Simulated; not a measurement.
Input for the program: R-CCSD(T)/aug-cc-pVTZ on H4O2 (a complex), monomers drawn apart or pushed together.

Input:
```yaml
crystal:
  periodic: [false, false, false]
  atoms:
    - {symbol: O, position_ang: [-0.09233564, 0.24595125, 0.60454593]}
    - {symbol: H, position_ang: [0.77791662, 0.27314134, 0.19175156]}
    - {symbol: H, position_ang: [-0.55068712, -0.49808502, 0.19858741]}
    - {symbol: O, position_ang: [0.35161279, -0.50697720, 4.16741246]}
    - {symbol: H, position_ang: [0.19141767, -0.23092243, 3.25072242]}
    - {symbol: H, position_ang: [-0.04405324, 0.17849388, 4.71358182]}
basis:
  gaussian:
    orbitals: aug-cc-pVTZ
magnetization: {spin_polarized: false}
correlation: {method: ccsd_t, electrons: outside_noble_gas}
scf: {lower_state_search: off}
```

Output:

```
WARN dft: RAYON_NUM_THREADS=2 ignored (pool sized by the plan → 2); use --threads N
Functional definition: HF
these checks for a lower state are left out or cut short: stability, starts, cluster_reference, orbital_swaps, neighbouring_geometries, increment
integrals: 0.63 GiB planned
1061 factors; integrals over basis functions are off by at most 9.1e-4 eV
mean field: 0.39 GiB planned
mean field evaluation 1: about -4135.8945 eV, gradient 4.7e1 eV
mean field evaluation 2: about -4135.8943 eV, gradient 4.7e1 eV
mean field evaluation 4: about -4139.4965 eV, gradient 2.0e0 eV
mean field evaluation 8: about -4139.5117 eV, gradient 1.1e-1 eV
mean field -4139.51181031 eV, -152.1242531669 hartree, gradient 1.0e-6 eV, S^2 0.000000; 0 other end points of the search recorded, 0 dependent functions left out
2 core orbitals not correlated
reference -4139.51181031 eV, -152.1242531669 hartree; 8, 8 occupied and 174, 174 virtual orbitals, 1061 factors
second order -14.64981890 eV of doubles, -0.00000000 eV of singles
coupled cluster: 1.87 GiB planned
cycle   1  -14.56351582 eV  change    8.6e-2 eV  update   6.8e-2
cycle   2  -14.84057847 eV  change   -2.8e-1 eV  update   1.9e-2
cycle   3  -14.90946750 eV  change   -6.9e-2 eV  update   8.8e-3
cycle   4  -14.90097061 eV  change    8.5e-3 eV  update   1.7e-3
cycle   5  -14.90068686 eV  change    2.8e-4 eV  update   7.0e-4
cycle   6  -14.90091659 eV  change   -2.3e-4 eV  update   1.8e-4
cycle   7  -14.90079992 eV  change    1.2e-4 eV  update   6.4e-5
cycle   8  -14.90077512 eV  change    2.5e-5 eV  update   1.8e-5
cycle   9  -14.90077399 eV  change    1.1e-6 eV  update   7.4e-6
perturbative correction -0.47609439 eV, -0.0174961461 hartree
Total energy: -4154.88867868 eV, -152.6893426570 hartree
Checks for a lower state left out: stability, starts, cluster_reference, orbital_swaps, neighbouring_geometries, increment
```

Self-consistency was reached.

Cost: about 40 core-seconds (a rough figure).
